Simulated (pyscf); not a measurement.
Structures and frequencies: ωB97X-D3(BJ)/def2-SVP in PySCF.

Problem. PBE/def2-TZVP puts the barrier of `[SiH3][NH][SiH2][SiH3]` → `[SiH4]` + `[SiH2]=[N][SiH3]` (elimination; singlet surface; Si–Si, H–N broken, H–Si formed) at 66.8 kcal/mol and the reaction energy at +44.0 kcal/mol, from the reactant's lowest minimum found. What do B3LYP-D3(BJ)/def2-TZVP, PBE0-D3(BJ)/def2-TZVP, ωB97M-D3(BJ)/def2-TZVP give on the same structures?

Solution. B3LYP-D3(BJ): ΔE‡ = 73.2 kcal/mol, ΔE = +44.1 kcal/mol; PBE0-D3(BJ): ΔE‡ = 73.1 kcal/mol, ΔE = +50.5 kcal/mol; ωB97M-D3(BJ): ΔE‡ = 75.3 kcal/mol, ΔE = +45.0 kcal/mol. PBE's barrier lies under all of them, by 6.3 to 8.5 kcal/mol. Its reaction energy matches one of them and lies within 6.5 kcal/mol of the others. At the saddle there is also a short H–Si contact that neither side keeps. H₃Si–NH–SiH₂–SiH₃ lies 15.2 kcal/mol over its isomer H₃Si–N(SiH₃)–SiH₃ (electronic energy, ωB97M-D3(BJ)/def2-TZVP). H₂Si=N–SiH₃ lies 10.1 kcal/mol over its isomer :HSi–NH–SiH₃ [singlet] (electronic energy, ωB97M-D3(BJ)/def2-TZVP). One saddle was located; it need not be the lowest between these sides.
